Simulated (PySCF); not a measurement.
Li, quartet (a state made from the parent by changing its charge; the spin is typed). All three electrons are spin-up, so one has left the 1s shell: this is a core-excited state, far above the doublet ground state.

Input for PySCF:
```python
from pyscf import gto, scf, dft

mol = gto.M(
    atom='''
Li    0.00000000    0.00000000    0.00000000
''',
    basis='cc-pvdz',
    spin=3,
    verbose=5,
)

mf = dft.UKS(mol)
mf.xc = 'pbe0'
mf.kernel()
```

Problem. Predict the total energy from PBE0/cc-pVDZ run with PySCF.

Solution. -5.2651 Eh

Problem. Predict the number of basis functions from PBE0/cc-pVDZ.

Solution. 14

Problem. Estimate the HOMO energy that PBE0/cc-pVDZ returns for this input.

Solution. -4.72 eV

These values belong to the state on which the SCF converged, which isn't shown to be the lowest.
